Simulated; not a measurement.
# F²⁺ in 1s1.75 2s2 2p3.25: an all-electron calculation

Aim: the levels, the sizes of the orbitals and the parts of the energy of the fluorine ion F2+.

Method: scalar-relativistic Kohn-Sham, XLYP, spin-unpolarised, spherical densities, finite nucleus. Code: a radial shooting solver on a logarithmic mesh, Libxc functionals.

**1. Starting point**

```
element            : fluorine (Z = 9)
charge             : +2
electrons          : 7
configuration      : 1s1.75 2s2 2p3.25
nuclear rms radius : 2.8976 fm
```

In the logs a row gives level, spin channel, occupation and eigenvalue; Etot, Ekin, Encl (electron-nucleus), Eh (Hartree) and Exc are energies, all in hartree; err is the last residual, it the number of iterations.

**2. The run**

Input:

```text
Z 9
configuration 1s1.75 2s2 2p3.25 3s0 3p0
relativity scalar-relativistic
functional xlyp
spin unpolarised
nucleus finite rms 2.8976 fm
c 137.035999084
```

The run is started by

```bash
$ python run_ks.py task.json out
```

All runs below come from this command, one after another.

The program printed:

```text
1s      1   1.7500         -26.82534340
2s      1   2.0000          -2.54993473
2p      1   3.2500          -1.86299007
3s      1   0.0000          -0.60252036
3p      1   0.0000          -0.46338789
Etot -91.6046622086798
Ekin 91.57496458905013
Encl -210.38073564720554
Eh 35.92160389771196
Exc -8.720495048236348
err 3.4527032961936086e-10
it 25
```

It took 0.07 s on 1 thread of Arm Neoverse V2, shared host; peak memory 0.23 GiB.

Residual by iteration: 1.8e+00, 1.1e+00, 9.8e-02, 6.1e-02, 6.3e-03, 2.7e-04, 1.8e-04, 2.3e-04, 2.0e-05, 1.6e-05, 4.3e-05, 1.2e-06, 1.4e-07, 1.3e-07, 4.7e-08, 1.3e-07, 4.1e-08, 2.9e-08, 2.0e-08, 1.8e-08, 6.7e-09, 6.7e-09, 2.4e-09, 3.4e-10, 3.4e-10.

**3. Radial structure**

Sizes of the orbitals, from the radial functions (bohr):

| level | occupation | energy (eV) | <r> | outermost maximum (interpolated) | 90 % within | nodes |
| --- | --- | --- | --- | --- | --- | --- |
| 1s | 1.75 | -729.95 | 0.1746 | 0.114 | 0.312 | 0 |
| 2s | 2 | -69.387 | 0.9050 | 0.723 | 1.43 | 1 |
| 2p | 3.25 | -50.695 | 0.8737 | 0.631 | 1.47 | 0 |

The radial density on a logarithmic grid:

| r (bohr) | 4πr²ρ (e/bohr) |
| --- | --- |
| 0.00680 | 0.2127 |
| 0.00921 | 0.3736 |
| 0.0125 | 0.6459 |
| 0.0169 | 1.094 |
| 0.0229 | 1.800 |
| 0.0311 | 2.850 |
| 0.0421 | 4.286 |
| 0.0571 | 6.012 |
| 0.0774 | 7.678 |
| 0.104 | 8.649 |
| 0.141 | 8.344 |
| 0.191 | 6.667 |
| 0.259 | 4.666 |
| 0.351 | 3.911 |
| 0.476 | 4.800 |
| 0.645 | 5.761 |
| 0.874 | 5.026 |
| 1.18 | 2.872 |
| 1.60 | 0.9915 |
| 2.16 | 0.1972 |
| 2.92 | 0.01745 |

Electron localisation function: r (bohr), ELF and a bar.

```
  0.00557  1.00 ##############################
  0.00754  1.00 ##############################
   0.0102  1.00 ##############################
   0.0139  1.00 ##############################
   0.0188  1.00 ##############################
   0.0254  1.00 ##############################
   0.0342  1.00 ##############################
   0.0464  1.00 ##############################
   0.0628  1.00 ##############################
   0.0852  1.00 ##############################
    0.115  0.99 ##############################
    0.156  0.95 #############################
    0.212  0.61 ##################
    0.287  0.15 ####
    0.389  0.17 #####
    0.528  0.58 ##################
    0.710  0.83 #########################
    0.962  0.86 ##########################
     1.30  0.76 #######################
     1.77  0.42 ############
     2.39  0.06 ##
     3.24  0.00
```

Slater integrals of the outer shells (eV):

| integral | shells | value |
| --- | --- | --- |
| F0 | 2p, 2p | 28.676 |
| F2 | 2p, 2p | 13.126 |
| F0 | 2p, 2s | 27.813 |
| G1 | 2p, 2s | 16.746 |
| F0 | 2p, 1s | 40.579 |
| G1 | 2p, 1s | 5.152 |
| F0 | 2s, 2s | 27.290 |
| F0 | 2s, 1s | 38.613 |
| G0 | 2s, 1s | 3.039 |
| F0 | 1s, 1s | 146.76 |

X-ray form factor f at sin θ/λ (1/Å): 0.05: 6.91, 0.15: 6.22, 0.25: 5.15, 0.4: 3.55, 0.6: 2.19, 1: 1.31, 1.5: 0.99.

**4. Results**

```
                        quantity                 value
                    total energy     -91.60466 hartree
exchange-correlation share of it                9.52 %
                            −T/E                0.9997
          highest occupied level        2p, -50.695 eV
    most extended occupied level  2s, <r> = 0.905 bohr
 radius at density 0.001 e/bohr³             2.47 bohr
    maxima of the radial density                     2
```

The radial density shows 2 maxima for 2 occupied principal shells. This is not the tabulated ground configuration, so its levels and sizes aren't those of the ground state, and no measured value stands beside it.
